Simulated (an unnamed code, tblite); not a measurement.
Forces on the cluster C₅H₅⁻ at its PBE-D4/def2-SVPD geometry. Total charge -1; singlet.

The xTB rows come from tblite. The restricted singlet is unstable towards broken spin symmetry in Hartree–Fock (as tested in another run); at PBE-D4/def2-TZVPD this wasn't settled. At PBE-D4/def2-TZVPD the highest occupied level of the charge -1 singlet lies above zero (up to 1.77 eV). The electron is either unbound and held by the finite basis, or the level is raised by self-interaction error. Another isomer (singlet) lies 4.25 eV lower at PBE0-D4/def2-TZVPD; other spin states weren't run for this one.

GFN1-xTB (tblite), largest force 1.33 eV/Å:

```xyz
10
positions Å, forces eV/Å
C    -0.197    0.824    0.830    0.468   -0.815    0.303
C    -0.821   -1.057   -0.843    0.572    0.709    0.968
C     0.578   -0.452   -0.653   -0.043    0.136   -0.552
C    -0.648    0.448   -0.587    0.091    0.013   -0.558
C     0.902    0.020    0.771   -0.902    0.172    0.381
H    -0.703    1.348    1.663    0.332   -0.147   -0.517
H    -0.903    1.211   -1.347    0.082   -0.374    0.396
H     1.328   -0.426   -1.467   -0.352   -0.055    0.417
H    -1.147   -1.571    0.094    0.026    0.065   -0.356
H     1.610   -0.346    1.538   -0.275    0.297   -0.482
```

GFN2-xTB (tblite), largest force 1.28 eV/Å:

```
C 0.754 -1.032 -0.082
C 0.388 0.532 -0.036
C 0.091 0.341 -0.026
C 0.283 0.176 -0.035
C -1.221 0.398 0.029
H 0.310 -0.164 -0.479
H 0.053 -0.331 0.394
H -0.302 -0.069 0.410
H -0.075 -0.119 0.271
H -0.283 0.269 -0.446
```

PBE-D4/def2-TZVPD (unnamed code), largest force 0.30 eV/Å:

```
C 0.198 -0.150 0.085
C -0.003 -0.016 0.185
C 0.193 0.035 -0.120
C -0.044 0.184 -0.104
C -0.204 0.127 0.111
H 0.117 -0.128 -0.204
H 0.056 -0.215 0.198
H -0.207 -0.022 0.211
H 0.064 0.103 -0.176
H -0.171 0.082 -0.186
```

Wall times with 10 atoms in the input: PBE-D4/def2-TZVPD single point in the unnamed code, 6.5 s on 4 threads, on Intel Xeon at 2.5 GHz. The hosts were shared with other jobs. The unnamed code was a development build.
